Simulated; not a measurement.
Input file:

```yaml
crystal:
  periodic: [false, false, false]
  atoms:
    - {symbol: O, position_ang: [0.000000, 0.000000, 0.000000]}
    - {symbol: C, position_ang: [0.000000, 0.000000, 1.195530]}
basis:
  gaussian: {orbitals: 6-31G}
total_charge: 1
magnetization: {spin_polarized: false, initial_magnetization: 3}
hamiltonian: {pseudopotentials: {relativity: none}}
correlation: {active_space: {ras: {orbitals: [3, 3, 10], electrons: 9, max_holes: 2, max_particles: 2}, fixed_orbitals: true}}
output: {forces: true}
```

```sh
$ dft run in.yaml --threads 1 --pin off --events-out ev --progress --plain --max-ram 2393MiB
```

The program prints:

```
202 factors; integrals over basis functions are off by at most 2.1e-4 eV
mean field evaluation 1: about -3045.6362 eV, gradient 2.4e1 eV
mean field evaluation 2: about -3045.6578 eV, gradient 2.4e1 eV
mean field evaluation 4: about -3047.6024 eV, gradient 4.2e0 eV
mean field evaluation 8: about -3047.6827 eV, gradient 2.0e-3 eV
mean field evaluation 16: about -3048.3510 eV, gradient 1.2e0 eV
mean field evaluation 32: about -3047.6827 eV, gradient 1.0e-3 eV
mean field evaluation 64: about -3044.4506 eV, gradient 8.2e-5 eV
mean field evaluation 96: about -3046.6577 eV, gradient 1.0e1 eV
mean field evaluation 128: about -3047.6828 eV, gradient 1.1e-2 eV
mean field -3048.51000739 eV, -112.0306764173 hartree, gradient 1.5e-6 eV, S^2 3.750000; 8 other end points of the search recorded, 0 dependent functions left out
reference -3048.51000739 eV, -112.0306764173 hartree; 8, 5 occupied and 10, 13 virtual orbitals, 202 factors
state -3052.34352149 eV, -112.1715554618 hartree
the calculation of the forces begins
Total energy: -3052.34352149 eV, -112.1715554618 hartree
Atom 0 at     0.000000     0.000000     0.000000 Å, force     0.000000     0.000000   -11.926796 eV/Å
Atom 1 at     0.000000     0.000000     1.195530 Å, force    -0.000000    -0.000000    11.926796 eV/Å
Dipole moment:     0.000000     0.000000     0.409691 e Å
```

Natural occupations: 1.9903 1.9731 1.7999 1.1313 1.0001 0.8630 0.1959 0.0207 0.0074 0.0061 0.0047 0.0022 0.0022 0.0014 0.0012 0.0005.

Forces (eV/Å):
```
O     0.000   0.000 -11.927
C     0.000   0.000  11.927
```

Ran on 1 thread of Arm Neoverse V1, shared host: 0.81 s wall, 0.13 GiB peak host memory.
